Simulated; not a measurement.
`OCSP`, charge 0, multiplicity 1.

Give a relaxed structure at PBE0-D4/def2-TZVP. (An estimate is asked.)

Computed: 
```xyz
9

O     1.137    0.125   -1.175
C     0.327    0.982   -0.445
S     0.281    0.674    1.357
P    -0.743   -1.144    1.531
H     0.756   -0.758   -1.147
H    -0.709    0.987   -0.801
H     0.745    1.985   -0.542
H     0.003   -1.946    0.618
H    -1.797   -0.904    0.604
```
This is one stationary point; other conformers may exist.

Wall time of a run on this molecule: PBE0-D4/def2-TZVP vibrational analysis, 4.5 min. It ran on 2 threads of Intel Xeon Platinum 8259CL. Shared host; development build.
